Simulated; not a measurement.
in.yaml

```yaml
crystal:
  periodic: [false, false, false]
  atoms:
    - {symbol: W, position_ang: [0.000000, 0.000000, 0.000000]}
    - {symbol: W, position_ang: [0.000000, 0.000000, 2.146200]}
basis:
  gaussian: {orbitals: def2-SVP}
magnetization: {spin_polarized: false, initial_magnetization: 4}
correlation: {method: ccsdt_q, electrons: outside_noble_gas}
```

```sh
$ dft run in.yaml --threads 2 --pin off --events-out ev --progress --plain --max-ram 24576MiB --backend cuda --devices 0, --max-vram 18GiB
```

Output:

```
1181 factors; integrals over basis functions are off by at most 1.7e-7 eV
mean field evaluation 1: about -3604.0567 eV, gradient 2.4e1 eV
mean field evaluation 2: about -3604.0583 eV, gradient 2.4e1 eV
mean field evaluation 4: about -3605.3681 eV, gradient 1.6e0 eV
mean field evaluation 8: about -3605.3851 eV, gradient 9.9e-4 eV
mean field evaluation 16: about -3605.3851 eV, gradient 5.5e-4 eV
mean field evaluation 32: about -3584.5017 eV, gradient 8.6e1 eV
mean field evaluation 64: about -3603.9365 eV, gradient 2.1e0 eV
mean field evaluation 96: about -3604.6634 eV, gradient 1.4e0 eV
mean field evaluation 128: about -3605.5073 eV, gradient 3.0e0 eV
mean field evaluation 160: about -3604.8554 eV, gradient 1.6e0 eV
...
cycle  19  -10.75472960 eV  change   -6.3e-5 eV  update   4.8e-5
cycle  20  -10.75463786 eV  change    9.2e-5 eV  update   2.4e-5
cycle  21  -10.75459582 eV  change    4.2e-5 eV  update   1.1e-5
cycle  22  -10.75459336 eV  change    2.5e-6 eV  update   6.9e-6
cycle  23  -10.75458849 eV  change    4.9e-6 eV  update   4.0e-6
cycle  24  -10.75459297 eV  change   -4.5e-6 eV  update   2.4e-6
cycle  25  -10.75459796 eV  change   -5.0e-6 eV  update   1.7e-6
cycle  26  -10.75459769 eV  change    2.7e-7 eV  update   1.1e-6
cycle  27  -10.75459845 eV  change   -7.7e-7 eV  update   8.2e-7
cycle  28  -10.75459871 eV  change   -2.5e-7 eV  update   5.8e-7
perturbative correction -0.37806842 eV, -0.0138937583 hartree
WARN: these amplitudes may be one of several solutions (largest doubles amplitude 0.11, level shift 1.59 eV)
Total energy: -3616.51778029 eV, -132.9045770617 hartree
```

Ran on 2 threads of AMD EPYC 7R13 with a shared H100 80 GB, shared host: 77 s wall, 0.87 GiB peak host memory.
